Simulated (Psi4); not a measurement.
# C4H6 (1,2-butadiene): TPSSh/cc-pVDZ

What is the energy change on altering one bond length of C4H6 (1,2-butadiene) at TPSSh/cc-pVDZ? 

The calculation is run with Psi4 1.11.

2 further runs of the same task are left out: 2 set aside as unsound or not needed.

### Step 1. Starting point

C4H6: 10 atoms, total charge 0, spin state singlet. SMILES: `C=C=CC`. The shape is that of a PBE0-D4/def2-TZVP optimisation.

Bond lengths: C1–C2 1.301 Å, C2–C3 1.301 Å, C3–C4 1.498 Å, C1–H5 1.086 Å, C1–H6 1.086 Å, C3–H7 1.089 Å, C4–H8 1.094 Å, C4–H9 1.090 Å, C4–H10 1.094 Å. Some angles: C1–C2–C3 179.8°, C2–C3–C4 124.8°, C2–C1–H5 121.3°, C2–C1–H6 121.3°, C2–C3–H7 117.8°, C4–C3–H7 117.3°, C3–C4–H8 110.7°, C3–C4–H9 111.2°, C3–C4–H10 110.7°, H5–C1–H6 117.4°.

### Step 2. A single-point energy at TPSSh/cc-pVDZ

calc.py

```python
import psi4

psi4.set_memory('2200 MB')
psi4.set_num_threads(1)
psi4.core.set_output_file('run.log', False)

m = psi4.geometry("""
0 1
C     -1.94295971     3.09952879    -1.52629400
C     -0.40634781     1.23962254    -1.05630021
C      1.12557757    -0.62330726    -0.57755700
C      0.97147041    -2.29917308     1.69761657
H     -3.66334748     2.81399117    -2.60683939
H     -1.55333598     4.99945944    -0.85753882
H      2.63374909    -0.99764311    -1.92604666
H      0.71945653    -4.27306761     1.13731277
H     -0.60091401    -1.76158380     2.91452460
H      2.71670807    -2.19778928     2.80114103
units bohr
symmetry c1
no_reorient
no_com
""")

psi4.set_options({
    'basis': 'cc-pVDZ',
    'puream': True,
    'e_convergence': 1e-09,
    'd_convergence': 1e-08,
    'scf_type': 'pk',
    'dft_radial_points': 99,
    'dft_spherical_points': 590,
})

e, wfn = psi4.energy("TPSSH", molecule=m, return_wfn=True)
psi4.oeprop(wfn, "MULLIKEN_CHARGES", "MAYER_INDICES", "LOWDIN_CHARGES", title="TPSSH")
print(f'TPSSH energy: {e:.10f} Eh')
```

The run is started by

```console
python calc.py
```

run.log:

```text
=> Loading Basis Set <=

    Name: CC-PVDZ
    Role: ORBITAL
    Keyword: BASIS

         ---------------------------------------------------------
                                   SCF
                              RKS Reference
                        1 Threads,   2098 MiB Core
         ---------------------------------------------------------

  ==> Geometry <==

    Molecular point group: c1
    Full point group: C1

    Geometry (in Bohr), charge = 0, multiplicity = 1:

       Center              X                  Y                   Z               Mass
    ------------   -----------------  -----------------  -----------------  -----------------
         C           -1.942959710000     3.099528790000    -1.526294000000    12.000000000000
         C           -0.406347810000     1.239622540000    -1.056300210000    12.000000000000
         C            1.125577570000    -0.623307260000    -0.577557000000    12.000000000000
         C            0.971470410000    -2.299173080000     1.697616570000    12.000000000000
         H           -3.663347480000     2.813991170000    -2.606839390000     1.007825032230
         H           -1.553335980000     4.999459440000    -0.857538820000     1.007825032230
         H            2.633749090000    -0.997643110000    -1.926046660000     1.007825032230
         H            0.719456530000    -4.273067610000     1.137312770000     1.007825032230
         H           -0.600914010000    -1.761583800000     2.914524600000     1.007825032230
         H            2.716708070000    -2.197789280000     2.801141030000     1.007825032230

  Running in c1 symmetry.

  Rotational constants: A =      1.12168  B =      0.13852  C =      0.12953 [cm^-1]
  Rotational constants: A =  33627.25138  B =   4152.60695  C =   3883.35124 [MHz]
  Nuclear repulsion =  102.773155513353743

  Charge       = 0
  Multiplicity = 1
  Electrons    = 30
  Nalpha       = 15
  Nbeta        = 15

  ==> Algorithm <==

  SCF Algorithm Type is PK.
  DIIS enabled.
  MOM disabled.
  Fractional occupation disabled.
  Guess Type is SAD.
  Energy threshold   = 1.00e-09
  Density threshold  = 1.00e-08
  Integral threshold = 1.00e-12

  ==> Primary Basis <==

  Basis Set: CC-PVDZ
    Blend: CC-PVDZ
    Number of shells: 42
    Number of basis functions: 86
    Number of Cartesian functions: 90
    Spherical Harmonics?: true
    Max angular momentum: 2

  ==> DFT Potential <==

   => LibXC <=

    Version 7.1.2

   => Composite Functional: TPSSH <=

    TPSSh Hyb-GGA Exchange-Correlation Functional

    Deriv               =              1
    GGA                 =           TRUE
    Meta                =           TRUE

    Exchange Hybrid     =           TRUE
    MP2 Hybrid          =          FALSE

   => Exchange Functionals <=

    0.9000   Tao, Perdew, Staroverov & Scuseria

   => Exact (HF) Exchange <=

    0.1000               HF

   => Correlation Functionals <=

    1.0000   Tao, Perdew, Staroverov & Scuseria

   => LibXC Density Thresholds  <==

    XC_HYB_MGGA_XC_TPSSH:  1.00E-15

   => Molecular Quadrature <=

    Radial Scheme          =       TREUTLER
    Pruning Scheme         =           NONE
    Nuclear Scheme         =       TREUTLER

    Blocking Scheme        =         OCTREE
    BS radius alpha        =              1
    Pruning alpha          =              1
    Radial Points          =             99
    Spherical Points       =            590
    Total Points           =         551778
    Total Blocks           =           3929
    Max Points             =            256
    Max Functions          =             86
    Weights Tolerance      =       1.00E-15

  ==> Integral Setup <==

  Using in-core PK algorithm.
   Calculation information:
      Number of atoms:                  10
      Number of AO shells:              42
      Number of primitives:            118
      Number of atomic orbitals:        90
      Number of basis functions:        86

      Integral cutoff                 1.00e-12
      Number of threads:                 1

  Performing in-core PK
  Using 13998822 doubles for integral storage.
  We computed 394353 shell quartets total.
  Whereas there are 408156 unique shell quartets.

  ==> DiskJK: Disk-Based J/K Matrices <==

    J tasked:                  Yes
    K tasked:                  Yes
    wK tasked:                  No
    Memory [MiB]:              417
    Schwarz Cutoff:          1E-12

  Cached 33.3% of DFT collocation blocks in 0.969 [GiB].

  Minimum eigenvalue in the overlap matrix is 6.2825997023E-04.
  Reciprocal condition number of the overlap matrix is 1.1851386013E-04.
    Using symmetric orthogonalization.

  ==> Pre-Iterations <==

  SCF Guess: Superposition of Atomic Densities via on-the-fly atomic UHF (no occupation information).

   -------------------------
    Irrep   Nso     Nmo
   -------------------------
     A         86      86
   -------------------------
    Total      86      86
   -------------------------

  ==> Iterations <==

                        Total Energy        Delta E     RMS |[F,P]|

   @RKS iter SAD:  -155.34891768731384   -1.55349e+02   0.00000e+00
   @RKS iter   1:  -155.65456453123087   -3.05647e-01   8.79770e-03 DIIS/ADIIS
   @RKS iter   2:  -155.59872204854597    5.58425e-02   9.42665e-03 DIIS/ADIIS
   @RKS iter   3:  -155.98822031087337   -3.89498e-01   1.29423e-03 DIIS/ADIIS
   @RKS iter   4:  -155.99292811791676   -4.70781e-03   7.88049e-04 DIIS/ADIIS
   @RKS iter   5:  -155.99556208207659   -2.63396e-03   1.07734e-04 DIIS/ADIIS
   @RKS iter   6:  -155.99560375716476   -4.16751e-05   3.39945e-05 DIIS
   @RKS iter   7:  -155.99560744452006   -3.68736e-06   1.35597e-05 DIIS
   @RKS iter   8:  -155.99560799373231   -5.49212e-07   6.31676e-06 DIIS
   @RKS iter   9:  -155.99560815275271   -1.59020e-07   6.49706e-07 DIIS
   @RKS iter  10:  -155.99560815471304   -1.96033e-09   6.88432e-08 DIIS
   @RKS iter  11:  -155.99560815473325   -2.02078e-11   7.29265e-09 DIIS
  Energy and wave function converged.

  ==> Post-Iterations <==

   Electrons on quadrature grid:
      Ntotal   =   30.0000008968 ; deviation = 8.968e-07

    Orbital Energies [Eh]
    ---------------------

    Doubly Occupied:

       1A    -10.128843     2A    -10.127721     3A    -10.126803
       4A    -10.123671     5A     -0.781186     6A     -0.716208
       7A     -0.632422     8A     -0.493351     9A     -0.441448
      10A     -0.421609    11A     -0.396018    12A     -0.394698
      13A     -0.357127    14A     -0.247748    15A     -0.235970

    Virtual:

      16A      0.009119    17A      0.015810    18A      0.085144
      19A      0.100630    20A      0.114193    21A      0.138403
      22A      0.144176    23A      0.164182    24A      0.247649
      25A      0.292799    26A      0.333148    27A      0.396960
      28A      0.445734    29A      0.469092    30A      0.490158
      31A      0.519119    32A      0.527272    33A      0.545830
      34A      0.595306    35A      0.599500    36A      0.611240
      37A      0.626727    38A      0.652613    39A      0.663203
      40A      0.697387    41A      0.718963    42A      0.772491
      43A      0.777209    44A      0.805927    45A      0.894697
      46A      0.950368    47A      0.970244    48A      1.018638
      49A      1.089005    50A      1.175535    51A      1.175750
      52A      1.254701    53A      1.256575    54A      1.270115
      55A      1.335225    56A      1.395435    57A      1.433351
      58A      1.502837    59A      1.506145    60A      1.567991
      61A      1.636728    62A      1.647723    63A      1.667797
      64A      1.678194    65A      1.697288    66A      1.727108
      67A      1.761898    68A      1.792322    69A      1.852533
      70A      1.894568    71A      1.983010    72A      2.027511
      73A      2.034393    74A      2.136245    75A      2.163222
      76A      2.245179    77A      2.300672    78A      2.324886
      79A      2.414438    80A      2.454001    81A      2.514543
      82A      2.586160    83A      2.664437    84A      2.751529
      85A      2.838518    86A      2.865650

    Final Occupation by Irrep:
              A
    DOCC [    15 ]
    NA   [    15 ]
    NB   [    15 ]

  @RKS Final Energy:  -155.99560815473325

   => Energetics <=

    Nuclear Repulsion Energy =            102.7731555133537427
    One-Electron Energy =                -411.4169315729095615
    Two-Electron Energy =                 174.2987639624362259
    DFT Exchange-Correlation Energy =     -21.6505960576136651
    Empirical Dispersion Energy =           0.0000000000000000
    VV10 Nonlocal Energy =                  0.0000000000000000
    Total Energy =                       -155.9956081547332474

Computation Completed

Properties will be evaluated at   0.000000,   0.000000,   0.000000 [a0]

Properties computed using the SCF density matrix

 Multipole Moments:

 ------------------------------------------------------------------------------------
     Multipole            Electronic (a.u.)      Nuclear  (a.u.)        Total (a.u.)
 ------------------------------------------------------------------------------------

 L = 1.  Multiply by 2.5417464519 to convert [e a0] to [Debye]
 Dipole X            :          1.3259028           -1.2612410            0.0646618
 Dipole Y            :         -7.2164995            7.0833927           -0.1331067
 Dipole Z            :          7.4008324           -7.3126543            0.0881781
 Magnitude           :                                                    0.1722612

 ------------------------------------------------------------------------------------

	total time  =         73 seconds =       1.22 minutes

Properties will be evaluated at   0.000000,   0.000000,   0.000000 [a0]

Properties computed using the TPSSH density matrix

  Mulliken Charges: (a.u.)
   Center  Symbol    Alpha    Beta     Spin     Total
       1     C     3.03715  3.03715  0.00000 -0.07430
       2     C     2.97727  2.97727  0.00000  0.04545
       3     C     3.12690  3.12690  0.00000 -0.25380
       4     C     2.99315  2.99315  0.00000  0.01371
       5     H     0.47071  0.47071  0.00000  0.05857
       6     H     0.47072  0.47072  0.00000  0.05857
       7     H     0.48416  0.48416  0.00000  0.03168
       8     H     0.47748  0.47748  0.00000  0.04505
       9     H     0.48501  0.48501  0.00000  0.02998
      10     H     0.47746  0.47746  0.00000  0.04508

   Total alpha = 15.00000, Total beta = 15.00000, Total charge = -0.00000

  Lowdin Charges: (a.u.)
   Center  Symbol    Alpha    Beta     Spin     Total
       1     C     3.04809  3.04809  0.00000 -0.09619
       2     C     2.99738  2.99738  0.00000  0.00525
       3     C     3.04014  3.04014  0.00000 -0.08028
       4     C     3.02601  3.02601  0.00000 -0.05201
       5     H     0.48043  0.48043  0.00000  0.03915
       6     H     0.48043  0.48043  0.00000  0.03914
       7     H     0.47982  0.47982  0.00000  0.04036
       8     H     0.48225  0.48225  0.00000  0.03550
       9     H     0.48321  0.48321  0.00000  0.03359
      10     H     0.48225  0.48225  0.00000  0.03551

  Total alpha = 15.00000, Total beta = 15.00000, Total charge = -0.00000

  Mayer Bond Indices:

  Irrep: 1 Size: 10 x 10

                 1                   2                   3                   4                   5

    1     0.00000000000000     2.12345588184666    -0.03142541834183     0.02021732335025     0.89334006898832
    2     2.12345588184666     0.00000000000000     1.92892011650381    -0.00096056591419     0.06649657504769
    3    -0.03142541834183     1.92892011650381     0.00000000000000     1.09097848447071     0.02631304891413
    4     0.02021732335025    -0.00096056591419     1.09097848447071     0.00000000000000     0.00067821603099
    5     0.89334006898832     0.06649657504769     0.02631304891413     0.00067821603099     0.00000000000000
    6     0.89332111018544     0.06652087960671     0.02631088425096     0.00067807448340    -0.01691654426263
    7     0.03042859307658     0.04050771081086     0.91127337376733    -0.00939457599969     0.00035101836083
    8     0.00310237334168     0.01716529318430     0.00544567834378     0.95588369791730     0.00101640027123
    9     0.00558961239680    -0.01043235552406     0.02481711309532     0.96705499956491     0.00003340565809
   10     0.00309686992092     0.01718831553199     0.00541792995624     0.95586742514708     0.00070771191123

                 6                   7                   8                   9                  10

    1     0.89332111018544     0.03042859307658     0.00310237334168     0.00558961239680     0.00309686992092
    2     0.06652087960671     0.04050771081086     0.01716529318430    -0.01043235552406     0.01718831553199
    3     0.02631088425096     0.91127337376733     0.00544567834378     0.02481711309532     0.00541792995624
    4     0.00067807448340    -0.00939457599969     0.95588369791730     0.96705499956491     0.95586742514708
    5    -0.01691654426263     0.00035101836083     0.00101640027123     0.00003340565809     0.00070771191123
    6     0.00000000000000     0.00035074448052     0.00070418980885     0.00003363363300     0.00101911459044
    7     0.00035074448052     0.00000000000000    -0.00095975747435     0.01283409556673    -0.00095167096311
    8     0.00070418980885    -0.00095975747435     0.00000000000000    -0.00571353162258    -0.00708926969858
    9     0.00003363363300     0.01283409556673    -0.00571353162258     0.00000000000000    -0.00570930677302
   10     0.00101911459044    -0.00095167096311    -0.00708926969858    -0.00570930677302     0.00000000000000

  Atomic Valences:

 #  #
 Irrep: 1
      1:    3.941126414764820
      2:    4.248861851093761
      3:    3.988051210960451
      4:    3.981003079050757
      5:    0.972019900919869
      6:    0.972022086776676
      7:    0.984439531625692
      8:    0.969555074071637
      9:    0.988507665995182
     10:    0.969547119623178
```

On the terminal:

```text
TPSSH energy: -155.9956081547 Eh
```

Run time: 75 s. Hardware: 1 thread of Intel Xeon Platinum 8259CL at 2.50GHz (Skylake/Cascade Lake), shared host; peak memory 1.4 GiB.

(Part 1 of 2 ends here.)
